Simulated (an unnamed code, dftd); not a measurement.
System: HF, charge 0, singlet. HF (SMILES F).
B3LYP-D3(BJ)/def2-TZVP minimum from the unnamed code:
```
F
H 1 0.9245
```

Property: enthalpy of formation at 298 K (by atomisation, with harmonic B3LYP-D3(BJ) thermal terms and the atoms' measured values of the G2/97 table; no spin-orbit terms), in kcal/mol. Open shells are spin-unrestricted; no spin-orbit coupling. CBS(X,Y): correlation extrapolated as X^-3, Hartree-Fock from the larger set (Q,5: extrapolated as (X+1)exp(-9√X)). A bracket is a step between two methods taken in the basis named. Functionals run without relativity, which enters their misses. Double hybrids freeze cores in their MP2 part. '+ core + X2C': CCSD(T) terms for core correlation (cc-pwCVTZ) and scalar relativity (cc-pVTZ-DK). Full CI freezes restricted core orbitals, also for open shells; the composite that ends in it estimates full CI at the basis-set limit. For partners of very few electrons the exact lower level stands in for a higher one.

Compared with CCSD(T)/CBS(cc-pVQZ,cc-pV5Z) + [CCSDT(Q) - CCSD(T)]/cc-pV5Z + [FCI - CCSDT(Q)]/cc-pVDZ + core + X2C (unnamed code): -65.7 kcal/mol.

Costs are rough ratios of core time, to one figure, on one kind of shared machine, summed over the single points of the molecules; atoms, geometries and frequencies are left out. The first row took roughly 0.4 core seconds; short runs hold start-up time.

| level | program | cost relative to the first row | difference (kcal/mol) |
|---|---|---|---|
| B2GP-PLYP/def2-TZVPD | unnamed code | 1 | 4.4 |
| B2PLYP-D4/def2-TZVPD | unnamed code + dftd4 | 1 | 3.7 |
| B2PLYP/def2-TZVPD | unnamed code | 1 | 3.7 |
| CCSD(T)/CBS(cc-pVQZ,cc-pV5Z) + [CCSDT(Q) - CCSD(T)]/cc-pVQZ + core + X2C | unnamed code | 100 | 0.0 |
| CCSD(T)/CBS(cc-pVQZ,cc-pV5Z) + [CCSDT(Q) - CCSD(T)]/cc-pVQZ + [FCI - CCSDT(Q)]/cc-pVDZ + core + X2C | unnamed code | 100 | -0.1 |
| CCSD(T)/CBS(cc-pVQZ,cc-pV5Z) + [CCSDTQ - CCSD(T)]/cc-pVTZ + core + X2C | unnamed code | 400 | -0.1 |
| CCSD(T)/CBS(cc-pVQZ,cc-pV5Z) + [CCSDT(Q) - CCSD(T)]/cc-pV5Z + [CCSDTQ - CCSDT(Q)]/cc-pVTZ + core + X2C | unnamed code | 1000 | 0.0 |

The dearest row costs roughly 1000 times the first. Costs within a factor of two don't rank. The table holds for this case alone.
